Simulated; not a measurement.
Input (PBE0/def2-TZVP):

Input:
```yaml
crystal:
  periodic: [false, false, false]
  atoms:
    - {symbol: S, position_ang: [-0.00000000, -0.00000000, -0.07925565]}
    - {symbol: H, position_ang: [0.00000000, 0.00000000, 1.26809037]}
basis:
  gaussian:
    orbitals: def2-TZVP
hamiltonian:
  xc: {name: PBE0}
magnetization: {spin_polarized: true, initial_magnetization: 1}
relax: {f_tol: 0.003, max_steps: 100}
```

End of the output:

```
the calculation of the forces begins
reference -10846.79026144 eV, -398.6121898895 hartree; 9, 8 occupied and 34, 35 virtual orbitals, 315 factors
relax step   1: F+E_penalty+E_count = -10846.79024518 eV  Δ(F+E_penalty+E_count) = +0.000e0 eV  max|allowed force component| = 4.165e-2 eV/Å  Δτ_max = 0.0000 Å  (26 SCF iters, accepted)
these checks for a lower state are left out or cut short: starts, cluster_reference, orbital_swaps, neighbouring_geometries, increment
integrals: 0.00 GiB planned
315 factors; their error is unknown
mean field: 0.09 GiB planned
mean field -10846.79027351 eV, -398.6121903328 hartree, gradient 5.0e-5 eV, S^2 0.755372; 0 other end points of the search recorded, 0 dependent functions left out
the calculation of the forces begins
reference -10846.79028977 eV, -398.6121909304 hartree; 9, 8 occupied and 34, 35 virtual orbitals, 315 factors
relax step   2: F+E_penalty+E_count = -10846.79027351 eV  Δ(F+E_penalty+E_count) = -2.832e-5 eV  max|allowed force component| = 1.597e-2 eV/Å  Δτ_max = 0.0005 Å  (21 SCF iters, accepted)
these checks for a lower state are left out or cut short: starts, cluster_reference, orbital_swaps, neighbouring_geometries, increment
integrals: 0.00 GiB planned
315 factors; their error is unknown
mean field: 0.09 GiB planned
mean field -10846.79027836 eV, -398.6121905114 hartree, gradient 3.4e-5 eV, S^2 0.755371; 0 other end points of the search recorded, 0 dependent functions left out
the calculation of the forces begins
reference -10846.79029462 eV, -398.6121911089 hartree; 9, 8 occupied and 34, 35 virtual orbitals, 315 factors
relax step   3: F+E_penalty+E_count = -10846.79027836 eV  Δ(F+E_penalty+E_count) = -4.858e-6 eV  max|allowed force component| = 3.698e-5 eV/Å  Δτ_max = 0.0003 Å  (20 SCF iters, accepted)
integrals: 0.00 GiB planned
315 factors; their error is unknown
mean field: 0.09 GiB planned
mean field evaluation 32: about -10846.7650 eV, gradient 1.6e-1 eV
mean field -10846.79027836 eV, -398.6121905114 hartree, gradient 3.4e-5 eV, S^2 0.755371; 1 other end points of the search recorded, 0 dependent functions left out
the calculation of the forces begins
reference -10846.79029462 eV, -398.6121911089 hartree; 9, 8 occupied and 34, 35 virtual orbitals, 315 factors
Total energy: -10846.79029462 eV, -398.6121911089 hartree
Atom 0 at    -0.000000    -0.000000    -0.078459 Å, force    -0.000000    -0.000000    -0.000037 eV/Å
Atom 1 at     0.000000     0.000000     1.267294 Å, force     0.000000    -0.000000     0.000037 eV/Å
Dipole moment:     0.000000     0.000000     0.187079 e Å
```
